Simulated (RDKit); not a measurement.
Input file for RDKit: UFF on ethylamine (SMILES CCN).

```python
from rdkit import Chem
from rdkit.Chem import AllChem, rdDetermineBonds

blocks = [
'''10

C    -0.10145587   -1.26816376    0.12050989
C     0.51858702    0.11875551    0.17464902
N    -0.22630885    0.97907183    1.09947903
H     0.45784903   -1.91651162   -0.55588580
H    -0.10804700   -1.72614843    1.11011052
H    -1.13235719   -1.22134083   -0.24107425
H     0.57579304    0.53190469   -0.84224428
H     1.54264839    0.04593266    0.54787486
H     0.16021103    1.91573653    1.11588267
H    -1.19440730    1.06418942    0.80918744
''',
]
mol = None
for b in blocks:
    f = Chem.MolFromXYZBlock(b)
    rdDetermineBonds.DetermineBonds(f, charge=0)
    mol = f if mol is None else Chem.CombineMols(mol, f)
Chem.SanitizeMol(mol)
print(Chem.MolToSmiles(Chem.RemoveHs(mol)))
ff = AllChem.UFFGetMoleculeForceField(mol, vdwThresh=100.0, ignoreInterfragInteractions=False)
e = ff.CalcEnergy()
print(f'UFF energy {e:.6f} kcal/mol')
```

Program output:

```
CCN
UFF energy 3.938001 kcal/mol
```

The run finished.

Cost: about 0.020 core-seconds (a rough figure).
